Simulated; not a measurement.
The input, for the program:

```yaml
crystal:
  periodic: [false, false, false]
  atoms:
    - {symbol: Ga, position_ang: [0.000000, 0.011122, 0.413080]}
    - {symbol: Be, position_ang: [0.000000, -0.283348, -2.971397]}
    - {symbol: H, position_ang: [0.000000, 1.764105, -2.006474]}
basis:
  gaussian: {orbitals: def2-SVP}
magnetization: {spin_polarized: false}
correlation: {method: dmrg, electrons: outside_noble_gas}
```

```sh
$ dft run in.yaml --threads 1 --pin off --events-out ev --progress --plain --max-ram 2393MiB
```

Question: One thing in this input was set wrong on purpose, beside settings that are merely unusual. What is the gravest fault, and what does the program do?

Answer: A method name that the input doesn't accept. How the run ends: refused.
```
Error: YAML parse error: error: line 10 column 23: unknown variant `dmrg`, expected one of mp2, rpa, ccsd, ccsd_t, bccd, bccd_t, ccsdt, ccsdt_q, ccsdt_q_b, ccsdtq, fci, sc_nevpt2, fic_nevpt4_sd, fic_mrcisd_q, fic_mrcisd_q_relaxed
  --> <input>:10:23
   |
 8 |   gaussian: {orbitals: def2-SVP}
 9 | magnetization: {spin_polarized: false}
10 | correlation: {method: dmrg, electrons: outside_noble_gas}
   |                       ^ unknown variant `dmrg`, expected one of mp2, rpa, ccsd, ccsd_t, bccd, bccd_t, ccsdt, ccsdt_q, ccsdt_q_b, ccsdtq, fci, sc_nevpt2, fic_nevpt4_sd, fic_mrcisd_q, fic_mrcisd_q_relaxed
```

The CCSD(T)/def2-SVP run behind this (3 atoms in its input) lasted 0.03 s of wall time on one thread of Arm Neoverse V2. The host was shared with other jobs. The program was a development build.
